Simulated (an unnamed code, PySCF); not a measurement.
Species: C4H6, charge 0, singlet. C4H6 (SMILES C1=CCC1).
B3LYP-D3(BJ)/def2-TZVP minimum from the unnamed code:
```
C
H 1 1.0921
H 1 1.0921 2 108.70
C 1 1.5154 2 115.86 3 -132.52
C 4 1.3350 1 94.44 2 -115.44
H 5 1.0824 4 133.44 1 -180.00
H 4 1.0824 5 133.44 6 0.00
C 5 1.5154 6 132.12 4 -180.00
H 8 1.0921 5 115.86 6 -64.56
H 8 1.0921 9 108.70 5 -132.52
```
Charge 0, spin multiplicity 1.

Atomisation energy term by term, kcal/mol (programs: the unnamed code). Radicals and triplets start from unrestricted determinants; spin-orbit coupling is neglected. Correlated methods leave the cores frozen. Rows without X2C or -DK are non-relativistic. CBS(X,Y): correlation extrapolated as X^-3, Hartree-Fock from the larger set (Q,5: extrapolated as (X+1)exp(-9√X)). A bracket is a step between two methods taken in the basis named. 'core' is core correlation in cc-pwCVTZ, 'X2C' scalar relativity in cc-pVTZ-DK, both at CCSD(T). Where a partner has so few electrons that a lower coupled-cluster level is exact, that level stands in.

| term | basis | kcal/mol |
|---|---|---|
| Hartree-Fock | CBS(cc-pVQZ,cc-pV5Z) | 747.27 |
| CCSD correlation | CBS(cc-pVQZ,cc-pV5Z) | 233.94 |
| (T) | CBS(cc-pVQZ,cc-pV5Z) | 16.23 |
| CCSDT(Q) - CCSD(T) | cc-pVDZ | 0.52 |
| core correlation | cc-pwCVTZ | 4.46 |
| scalar relativity | X2C, cc-pVTZ-DK | -0.70 |
| minus zero-point energy | Hessian by PySCF at B3LYP-D3(BJ)/def2-TZVP | -54.14 |
| sum: D0 |  | 947.6 |
